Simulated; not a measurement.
C3H8OS can be A, `COCCS`, or B, `COC(C)S`.

Calculated with an electronic-structure code (gas phase, PBE0-D4/def2-TZVP geometries, no zero-point term in ΔE). CBS: MP2 limit from def2 TZ/QZ plus the TZ coupled-cluster correction, frozen cores. DFT in def2-TZVPP. Each species was taken in one conformer, which may not be the lowest.

A:

```xyz
13

C    -0.466   -1.566   -1.099
O    -0.353   -0.223   -0.718
C    -0.070   -0.072    0.647
C     0.126    1.393    0.942
S     1.580    2.105    0.134
H    -1.280   -2.071   -0.560
H     0.467   -2.115   -0.913
H    -0.683   -1.588   -2.167
H    -0.906   -0.461    1.252
H     0.835   -0.636    0.917
H     0.288    1.532    2.013
H    -0.767    1.956    0.662
H     1.229    1.745   -1.110
```

B:

Z-matrix (Å, degrees):
```
C
O 1 1.406
H 1 1.095 2 111.2
H 1 1.098 2 111.1 3 -121.4
H 1 1.089 2 107.0 3 119.6
C 2 1.392 1 114.5 3 62.2
S 6 1.836 2 113.7 1 -67.4
C 6 1.509 2 107.8 1 167.8
H 6 1.101 2 110.3 1 47.1
H 7 1.343 6 95.5 2 -69.9
H 8 1.092 6 110.1 2 61.1
H 8 1.089 6 110.6 2 -178.6
H 8 1.092 6 109.7 2 -57.9
```

Problem. Which isomer does CCSD(T)/CBS put lower? Give the gap. (An estimate is asked.)

Solution. The program gave: B, by 3.6 kcal/mol.

Problem. Give E(B) − E(A) in kcal/mol with PBE0-D4, MP2/def2-TZVPP, PBE-D4, ωB97M-V, LDA (SPW92), CCSD(T)/def2-TZVPP, CCSD(T)/def2-SVP. (Best estimate.)

Solution. The program gave: PBE0-D4 -3.6, MP2/def2-TZVPP -3.8, PBE-D4 -4.3, ωB97M-V -3.5, LDA (SPW92) -4.9, CCSD(T)/def2-TZVPP -3.4, CCSD(T)/def2-SVP -3.9. None reverses the order clearly.

Problem. Does the order hold for the free energy at 298.15 K (harmonic terms from PBE0-D4)? (Estimate.)

Solution. The calculation gave: Yes: G(B) − G(A) = -3.6 kcal/mol, for one conformer each.

Largest T1 diagnostic: 0.011.

From BLYP to BHLYP (50 % exact exchange), in def2-TZVPP and without D4, E(B) − E(A) moves by +1.1 kcal/mol. In def2-TZVPP, CCSD(T) changes the Hartree–Fock value by −2.2 kcal/mol (the triples alone add −0.6 kcal/mol) and MP2 changes it by −2.6 kcal/mol.

Wall times of runs on species here (13 atoms): PBE-D4/def2-TZVPP single point (2 runs), 2 to 2.8 s each; PBE0-D4/def2-TZVPP single point (2 runs), 2.3 to 3.3 s each; B97M-V/def2-TZVPP single point (2 runs), 5 to 7 s each; wB97M-V/def2-TZVPP single point (2 runs), 7 to 13 s each; PBE0-D4/def2-TZVP vibrational analysis (2 runs), 2.2 to 2.5 min each; CCSD(T)/def2-TZVPP single point (2 runs), 67 s to 4.1 min each. They ran on 4 threads of Arm Neoverse V2 or Intel Xeon 6975P-C (where recorded). Some hosts were shared with other jobs. The program was a development build.
